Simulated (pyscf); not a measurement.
## Four-centre exchange: `[CH3][CH2][ZnH]` + `[NH3]` → `[CH3][CH2][ZnH]` + `[NH3]`

Gas phase, singlet surface, charge 0. Bonds broken: Zn3–H11, H9–N10. Bonds formed: Zn3–H9, N10–H11. PySCF, gas phase, ωB97X-D3(BJ)/def2-SVP geometries.

Transition state (Å):

```xyz
13

C      1.6319    -2.3718    -0.6744
C      0.2568    -2.4657    -0.0011
Zn    -0.5647    -0.6798     0.4766
H      1.5866    -1.7913    -1.6142
H      2.0745    -3.3535    -0.9334
H      2.3673    -1.8574    -0.0288
H     -0.4476    -3.0108    -0.6617
H      0.3312    -3.0777     0.9204
H     -0.8745     1.7949     1.0634
N     -1.8733     2.1317     1.2364
H     -2.2604     1.1529     1.0564
H     -2.0249     2.4479     2.2054
H     -2.1879     2.8181     0.5351
```

One imaginary mode, 587i cm⁻¹; descent along it reached the two sides named.

| bond | change | reactant side (Å) | saddle | product side |
|---|---|---|---|---|
| Zn3–H11 | breaks | 1.551 | 2.563 | 4.2 |
| H9–N10 | breaks | 1.022 | 1.068 | 2.9 |
| Zn3–H9 | forms | 5.0 | 2.562 | 1.548 |
| N10–H11 | forms | 3.0 | 1.068 | 1.021 |

Electronic energies relative to the separated reactants (eV):

```
level                   barrier  reaction energy  reverse barrier
----------------------  -------  ---------------  ---------------
ωB97X-D3(BJ)/def2-TZVP     2.35             0.00             2.35
PBE/def2-TZVP              1.84             0.00             1.84
r²SCAN/def2-TZVP           2.14             0.00             2.14
B3LYP-D3(BJ)/def2-TZVP     2.02             0.00             2.02
PBE0-D3(BJ)/def2-TZVP      1.99             0.00             1.99
M06-2X/def2-TZVP           2.08             0.00             2.08
ωB97M-D3(BJ)/def2-TZVP     2.19             0.00             2.19
HF/def2-TZVP               2.55             0.00             2.55
```

With ωB97M-D3(BJ)/def2-TZVP energies and thermal terms (ideal gas, 1 atm, RRHO with modes under 100 cm⁻¹ raised to 100, one conformer, R ln 2 for chiral ones without a mode under 150 cm⁻¹), in eV:

| T (K) | ΔH‡ | ΔG‡ | ΔH | ΔG |
|---|---|---|---|---|
| 298 | 2.27 | 2.65 | 0.00 | 0.00 |
| 600 | 2.27 | 3.03 | 0.00 | 0.00 |
| 900 | 2.28 | 3.41 | 0.00 | 0.00 |
| 1200 | 2.29 | 3.79 | 0.00 | 0.00 |

The same reactants have a lower exit, to H₃C–CH₃ + H₂N–ZnH (barrier +1.13 eV at ωB97M-D3(BJ)/def2-TZVP, against +2.19 eV here). One saddle was located; it need not be the lowest between these sides. Elements up to Kr have no core potential and no relativistic terms here.
